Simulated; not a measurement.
System: wurtzite ZnSe (metastable phase). Method: PBE-D3(BJ) (plane waves, PAW).

Run with plane-wave cutoff 520 eV, 12×12×6 k mesh (along the axes of the cell as run), Fermi–Dirac smearing 0.01 eV, scalar-relativistic PAW data made under PBE.

Response to compression and expansion:

Shape and atoms are relaxed at each volume.

| V (Å³/atom) | P (GPa) | direct gap at Γ (eV) | c (Å) | a (Å) |
|---|---|---|---|---|
| 21.725 | 2.81 | 1.517 | 6.483 | 3.934 |
| 22.178 | 1.33 | 1.434 | 6.524 | 3.963 |
| 22.630 | 0.00 | 1.352 | 6.565 | 3.990 |
| 23.083 | -1.19 | 1.272 | 6.606 | 4.017 |
| 23.535 | -2.26 | 1.195 | 6.646 | 4.044 |

A straight line through the gaps at Γ against ln V gives a volume deformation potential dE_g(Γ)/d ln V of -4.0 eV: the gap at Γ widens under compression.

Note: the bulk modulus comes from volumes at which shape and atoms were relaxed.

Spin–orbit coupling is not included.
